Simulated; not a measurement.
Rock-salt MgSe

All values below come from r²SCAN (plane waves, PAW).

Settings: plane-wave cutoff 500 eV, 8×8×1 k mesh (along the axes of the cell as run), gaussian smearing 0.02 eV, scalar-relativistic PAW data made under PBE.

Cell: relaxed at this level.

- surface energy of the (100) face: 0.40 J/m²
- ionisation potential of the slab: 5.52 eV

The slab of 12 atoms is relaxed and unreconstructed.

Static lattice: no zero-point or thermal effects.

Computing time: about 10 core-minutes (a rough figure).
